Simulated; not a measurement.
**A barrier at the coupled-cluster level**

Start structure (SiNH5, singlet), relaxed at PBE0-D4/def2-TZVP:

```xyz
7
angstrom
Si -0.4914 -0.3290 0.2914
H -0.1114 -0.7406 1.6675
N 0.7750 0.6512 -0.3365
H 1.7285 0.3320 -0.2768
H -1.7312 0.4893 0.3168
H -0.7964 -1.5741 -0.4762
H 0.6270 1.1715 -1.1862
```

The step: SiNH₅ ([NH2][SiH3]) → SiNH₃ ([NH][SiH2]) + H₂; bonds formed: H2–H4; bonds broken: Si1–H2, N3–H4. Computed with an electronic-structure code (basis: def2-TZVPP and def2-QZVPP); correlated methods freeze the cores. Extrapolation: Hartree–Fock as exp(−7.88 √X), correlation as X^−2.97. Energies below are by CCSD(T) at an estimated basis limit (MP2 extrapolated from triple and quadruple zeta, plus CCSD(T) − MP2 in triple zeta).

Question: What are the electronic barrier and the energy of the step, from the start structure to the end structure? (An estimate is asked for; the value comes from the calculation.)

Answer: Computed: Barrier 3.631 eV; step energy 2.431 eV (uphill); reverse barrier, their difference, 1.199 eV. Barrier and step energy count from the start structure, the reverse barrier from the end structure.

The saddle point: One imaginary mode of 1378i cm⁻¹.
```
  pair  start (Å)  saddle (Å)  end (Å)
 H2–H4       2.88        0.94     0.75
Si1–H2       1.49        1.77     3.24
 N3–H4       1.01        1.63     3.67
```

Zero-point energy (harmonic, PBE0-D4): ZPE is 1.368 eV at the start and 1.181 eV at the saddle, so the barrier goes from 3.631 to 3.445 eV.

First-order rate constant out of the start structure at 698 K by transition-state theory, with harmonic vibrational free energies alone and no tunnelling: ΔA‡ = 3.474 eV, so k = (kB T/h) exp(−ΔA‡/kB T) ≈ 10^-12 s⁻¹ (an order of magnitude at best: rotation, the number of equivalent paths and anharmonicity are left out).

The T1 diagnostic stays at or below 0.018.

Labels in which every atom is bracketed show which atoms are joined, not bond orders.

For scale, one of the runs: CCSD(T)/def2-TZVPP, 143 basis functions, launched by `dft run in.yaml --threads 2 --pin off --events-out ev --progress --plain --max-ram 4352MiB`. Hardware: 2 CPU threads of an Intel Xeon Platinum 8375C, shared host. Wall time 11 s; peak host memory 0.8 GiB.
